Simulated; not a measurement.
Input file for the program: R-B3LYP/def2-TZVPPD on BCl3 (SMILES ClB(Cl)Cl) with ghost functions, monomers drawn apart or pushed together. Files ending in .json are basis or fitting sets from the Basis Set Exchange.

Input:
```yaml
crystal:
  periodic: [false, false, false]
  atoms:
    - {symbol: Cl, position_ang: [0.68045160, -1.51242531, 0.89708230]}
    - {symbol: B, position_ang: [-0.10446912, 0.09061121, 1.33205578]}
    - {symbol: Cl, position_ang: [0.84588839, 1.54141302, 0.76787511]}
    - {symbol: Cl, position_ang: [-1.86355206, 0.18960138, 0.86069609]}
basis:
  gaussian:
    orbitals: def2-TZVPPD.json
    ghost_atoms:
      - {symbol: C, position_ang: [-0.92867157, -0.79653979, 3.53762837]}
      - {symbol: O, position_ang: [-0.08898654, 0.16236989, 2.83203776]}
      - {symbol: C, position_ang: [1.21858532, 0.27607294, 3.46429459]}
      - {symbol: H, position_ang: [-0.99352914, -0.46359324, 4.57017117]}
      - {symbol: H, position_ang: [-0.47908832, -1.78534810, 3.46456895]}
      - {symbol: H, position_ang: [-1.89970598, -0.77673393, 3.06076327]}
      - {symbol: H, position_ang: [1.04781620, 0.55471706, 4.50082692]}
      - {symbol: H, position_ang: [1.75795751, 1.05161726, 2.93675187]}
      - {symbol: H, position_ang: [1.73566774, -0.67890152, 3.38770127]}
hamiltonian:
  xc: {name: B3LYP}
scf: {lower_state_search: off}
```

Program output:

```
WARN dft: RAYON_NUM_THREADS=6 ignored (pool sized by the plan → 6); use --threads N
Functional definition: B3LYP
these checks for a lower state are left out or cut short: stability, starts, cluster_reference, orbital_swaps, neighbouring_geometries, increment
integrals: 0.76 GiB planned
1973 factors; their error is unknown
mean field: 4.90 GiB planned
mean field evaluation 1: about -38248.4637 eV, gradient 1.6e1 eV
mean field evaluation 2: about -38248.5523 eV, gradient 1.7e1 eV
mean field evaluation 4: about -38249.0895 eV, gradient 1.4e0 eV
mean field evaluation 8: about -38249.1718 eV, gradient 1.1e-1 eV
mean field evaluation 16: about -38249.1718 eV, gradient 5.8e-6 eV
mean field -38249.17183411 eV, -1405.6311386839 hartree, gradient 5.8e-6 eV, S^2 0.000000; 0 other end points of the search recorded, 0 dependent functions left out
reference -38249.17214887 eV, -1405.6311502509 hartree; 28, 28 occupied and 378, 378 virtual orbitals, 1973 factors
Total energy: -38249.17214887 eV, -1405.6311502509 hartree
Checks for a lower state left out: stability, starts, cluster_reference, orbital_swaps, neighbouring_geometries, increment
```

The run converged.

Cost: roughly 18 core-seconds.
